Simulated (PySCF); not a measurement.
Simulated outer-valence photoelectron spectrum of `O=S(=O)(O)CF`. Level of theory: EOM-IP-CCSD/aug-cc-pVDZ in PySCF, restricted Hartree–Fock reference, frozen core, non-relativistic, gas phase, PBE0-D3(BJ)/def2-SVP geometry.

Each root has a Gaussian of 0.6 eV full width with its one-hole share as area; cross sections and vibrations are left out, and the highest printed point is 100.

| ionisation energy (eV) | intensity |
| --- | --- |
| 10.9 | 0 |
| 11.0 | 0 |
| 11.1 | 2 |
| 11.2 | 4 |
| 11.3 | 10 |
| 11.4 | 21 |
| 11.5 | 37 |
| 11.6 | 58 |
| 11.7 | 79 |
| 11.8 | 94 |
| 11.9 | 100 |
| 12.0 | 96 |
| 12.1 | 86 |
| 12.2 | 77 |
| 12.3 | 71 |
| 12.4 | 69 |
| 12.5 | 69 |
| 12.6 | 69 |
| 12.7 | 68 |
| 12.8 | 67 |
| 12.9 | 63 |
| 13.0 | 56 |
| 13.1 | 46 |
| 13.2 | 36 |
| 13.3 | 30 |
| 13.4 | 31 |
| 13.5 | 38 |
| 13.6 | 46 |
| 13.7 | 52 |
| 13.8 | 53 |
| 13.9 | 49 |
| 14.0 | 45 |
| 14.1 | 44 |
| 14.2 | 48 |
| 14.3 | 52 |
| 14.4 | 53 |
| 14.5 | 48 |
| 14.6 | 38 |
| 14.7 | 26 |
| 14.8 | 15 |
| 14.9 | 9 |
| 15.0 | 7 |
| 15.1 | 10 |
| 15.2 | 19 |
| 15.3 | 35 |
| 15.4 | 56 |
| 15.5 | 77 |
| 15.6 | 93 |
| 15.7 | 97 |
| 15.8 | 88 |
| 15.9 | 70 |
| 16.0 | 48 |
| 16.1 | 28 |
| 16.2 | 15 |
| 16.3 | 6 |
| 16.4 | 2 |
| 16.5 | 1 |
| 16.6 | 0 |

**Question.** Where are the maxima, and how many lines lie under the curve?

**Answer.** 4 maxima, at 11.9, 13.8, 14.4 and 15.7 eV, from 8 lines. At this width some lines have no maximum of their own.

**Question.** List the lines with their holes.

**Answer.** 
```json
{"E (eV)": "11.78", "leading hole (HF orbital)": "HOMO", "area": "0.95", "Koopmans (eV)": "13.30"}
{"E (eV)": "11.96", "leading hole (HF orbital)": "HOMO-1", "area": "0.95", "Koopmans (eV)": "13.74"}
{"E (eV)": "12.47", "leading hole (HF orbital)": "HOMO-2", "area": "0.94", "Koopmans (eV)": "14.36"}
{"E (eV)": "12.94", "leading hole (HF orbital)": "HOMO-3", "area": "0.94", "Koopmans (eV)": "14.73"}
{"E (eV)": "13.74", "leading hole (HF orbital)": "HOMO-4", "area": "0.94", "Koopmans (eV)": "15.82"}
{"E (eV)": "14.40", "leading hole (HF orbital)": "HOMO-5", "area": "0.95", "Koopmans (eV)": "16.27"}
{"E (eV)": "15.61", "leading hole (HF orbital)": "HOMO-6", "area": "0.94", "Koopmans (eV)": "17.66"}
{"E (eV)": "15.76", "leading hole (HF orbital)": "HOMO-7", "area": "0.94", "Koopmans (eV)": "18.08"}
```

The widest gap, 1.21 eV, lies between 14.40 and 15.61 eV. Only orbitals with −ε under 21 eV, eight at most, were ionised, so the high end of the curve may lack lines.

Hardware: an Arm Neoverse V2 with one thread, no GPU (shared host). Cost: 9.8 min of wall time, 3.0 GiB resident at most.

Shape of the structure used: `[O:1]=[S:2](=[O:3])([OH:4])[CH2:5][F:6]`: O1–S2–C5–F6 -171°, H–O4–S2–O1 -153°.

One conformer stands for the species.
